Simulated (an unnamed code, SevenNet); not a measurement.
For In2HgTe4 (I-4, No. 82), the machine-learned potential SevenNet-l3i5 (trained on PBE and PBE+U data) gives:

| Property | Value |
|---|---|
| equilibrium lattice constant a | 6.423 Å |
| c axis length | 12.684 Å |

What does PBEsol (unnamed code, PAW) give for the same quantities?


- lattice constant a: 6.238 Å (falls by 2.9 %)
- lattice parameter c: 12.386 Å (falls by 2.3 %)

Changes are worked out from the printed values.

Unless a cell is named, each level is at its own relaxed cell (SevenNet-l3i5 37.37, PBEsol 34.42 Å³/atom).

Levels without +SOC leave out spin–orbit coupling, which shifts energies and cells of such heavy elements.

The unnamed code's density-functional and Hartree–Fock values are scalar-relativistic unless marked +SOC, with PAW data made under PBE.
